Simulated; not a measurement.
# Molecular dynamics of H3N3

Input file:

```yaml
crystal:
  periodic: [false, false, false]
  atoms:
    - { symbol: "N", position_ang: [0.115482, 0.206412, -0.933735] }
    - { symbol: H, position_ang: [-0.144097, -0.781124, -0.795719] }
    - { symbol: H, position_ang: [-0.684917, 0.611509, -1.441043] }
    - { symbol: H, position_ang: [0.872583, 0.178525, -1.632409] }
    - { symbol: "N", position_ang: [-0.249268, -0.516236, 2.064939] }
    - { symbol: "N", position_ang: [0.090216, 0.300915, 2.738066] }
basis:
  gaussian: { orbitals: def2-SVP }
hamiltonian:
  xc: pbe
md:
  timestep: 0.25
  n_steps: 500
  ensemble: nve
  temperature: 500.0
  initial_velocities: maxwell_boltzmann
  seed: 123461
scf:
  lower_state_search: "off"
```

Command:

```bash
$ dft run input.yaml --threads 1 --pin off --max-ram 2048MiB --backend cpu --events-out ev --progress --plain --runs-dir out
```

It starts from a relaxed structure.

Output, in part (step lines, the closing report, with atoms numbered from 0):

```
md step     0: t =     0.00 fs  T =   500.0 K  F+E_penalty+E_count = -4510.46293069 eV  E_kin = 0.258520 eV  conserved = -4510.20441069 eV  (15 SCF iters)
md step     1: t =     0.25 fs  T =   496.1 K  F+E_penalty+E_count = -4510.46088631 eV  E_kin = 0.256489 eV  conserved = -4510.20439692 eV  (21 SCF iters)
md step     2: t =     0.50 fs  T =   484.7 K  F+E_penalty+E_count = -4510.45495619 eV  E_kin = 0.250587 eV  conserved = -4510.20436883 eV  (21 SCF iters)
md step     3: t =     0.75 fs  T =   466.6 K  F+E_penalty+E_count = -4510.44556748 eV  E_kin = 0.241238 eV  conserved = -4510.20432992 eV  (21 SCF iters)
md step     4: t =     1.00 fs  T =   443.0 K  F+E_penalty+E_count = -4510.43332425 eV  E_kin = 0.229040 eV  conserved = -4510.20428393 eV  (21 SCF iters)
md step     5: t =     1.25 fs  T =   415.3 K  F+E_penalty+E_count = -4510.41894872 eV  E_kin = 0.214714 eV  conserved = -4510.20423445 eV  (21 SCF iters)
md step     6: t =     1.50 fs  T =   385.0 K  F+E_penalty+E_count = -4510.40322380 eV  E_kin = 0.199039 eV  conserved = -4510.20418473 eV  (21 SCF iters)
md step     7: t =     1.75 fs  T =   353.6 K  F+E_penalty+E_count = -4510.38694056 eV  E_kin = 0.182803 eV  conserved = -4510.20413753 eV  (21 SCF iters)
[... lines left out ...]
md step   497: t =   124.25 fs  T =   346.7 K  F+E_penalty+E_count = -4510.38350850 eV  E_kin = 0.179249 eV  conserved = -4510.20425976 eV  (21 SCF iters)
md step   498: t =   124.50 fs  T =   372.6 K  F+E_penalty+E_count = -4510.39696096 eV  E_kin = 0.192655 eV  conserved = -4510.20430575 eV  (21 SCF iters)
md step   499: t =   124.75 fs  T =   393.8 K  F+E_penalty+E_count = -4510.40797150 eV  E_kin = 0.203630 eV  conserved = -4510.20434193 eV  (21 SCF iters)
md step   500: t =   125.00 fs  T =   409.3 K  F+E_penalty+E_count = -4510.41597176 eV  E_kin = 0.211607 eV  conserved = -4510.20436461 eV  (21 SCF iters)
Total energy: -4510.41599731 eV, -165.7547306312 hartree
Atom 0 at     0.173252     0.111859    -0.999337 Å, force    -0.035269     0.510666     0.332824 eV/Å
Atom 1 at     0.799587    -0.618966    -1.357412 Å, force    -0.251227     0.131621    -0.253234 eV/Å
Atom 2 at    -0.713623    -0.312451    -0.707829 Å, force     0.068410    -0.145135    -0.120560 eV/Å
Atom 3 at    -0.047284     0.820315    -1.719488 Å, force     0.229922    -0.488821     0.038290 eV/Å
Atom 4 at    -0.376208    -0.297108     2.005030 Å, force     0.270920     0.248303     0.507721 eV/Å
Atom 5 at     0.159738     0.184977     2.857500 Å, force    -0.282756    -0.256635    -0.505039 eV/Å
Dipole moment:    -0.131255    -0.133167    -0.286954 e Å
```

The steps, from the saved trajectory:

| time (fs) | T (K) | potential energy less start (eV) | conserved less start (meV/atom) |
| --- | --- | --- | --- |
| 0.0 | 500 | 0.000 | 0.00 |
| 4.0 | 193 | 0.159 | 0.06 |
| 8.0 | 270 | 0.119 | 0.06 |
| 12.0 | 316 | 0.095 | 0.05 |
| 16.0 | 254 | 0.127 | 0.04 |
| 20.0 | 422 | 0.040 | 0.01 |
| 24.0 | 188 | 0.161 | 0.05 |
| 28.0 | 263 | 0.123 | 0.05 |
| 32.0 | 340 | 0.083 | 0.05 |
| 36.0 | 226 | 0.142 | 0.04 |
| 40.0 | 344 | 0.081 | 0.02 |
| 44.0 | 262 | 0.123 | 0.05 |
| 48.0 | 243 | 0.133 | 0.05 |
| 52.0 | 311 | 0.098 | 0.04 |
| 56.0 | 219 | 0.145 | 0.02 |
| 60.0 | 266 | 0.121 | 0.02 |
| 64.0 | 324 | 0.091 | 0.04 |
| 68.0 | 153 | 0.180 | 0.07 |
| 72.0 | 235 | 0.137 | 0.05 |
| 76.0 | 292 | 0.108 | 0.01 |
| 80.0 | 274 | 0.117 | 0.02 |
| 84.0 | 295 | 0.106 | 0.04 |
| 88.0 | 66 | 0.225 | 0.09 |
| 92.0 | 216 | 0.147 | 0.06 |
| 96.0 | 386 | 0.059 | 0.01 |
| 100.0 | 237 | 0.136 | 0.03 |
| 104.0 | 319 | 0.094 | 0.03 |
| 108.0 | 165 | 0.173 | 0.08 |
| 112.0 | 261 | 0.124 | 0.05 |
| 116.0 | 392 | 0.056 | 0.01 |
| 120.0 | 206 | 0.152 | 0.03 |
| 124.0 | 317 | 0.095 | 0.03 |

All steps were run. The conserved energy stayed within 0.09 meV per atom of its start (net change 0.0077 meV per atom), so the integration is sound. The temperature averaged 0.51 of the 500 K drawn at the start: a run that starts near a minimum puts about half its kinetic energy into the potential. A run of 0.12 ps of so small a system gives no equilibrium averages.

The same pairs are bonded in the first frame and the last. Pairs count as bonded within 1.25 times the sum of covalent radii (0.12 Å more for H–H).

Last frame:

```xyz
6
Properties=species:S:1:pos:R:3
N 0.173 0.112 -0.999
H 0.800 -0.619 -1.357
H -0.714 -0.312 -0.708
H -0.047 0.820 -1.720
N -0.376 -0.297 2.005
N 0.160 0.185 2.857
```

Time of the run: 12 min on 1 thread of Intel(R) Xeon(R) Processor @ 2.50GHz (Skylake/Cascade Lake), on a shared host, peak memory 0.09 GiB.
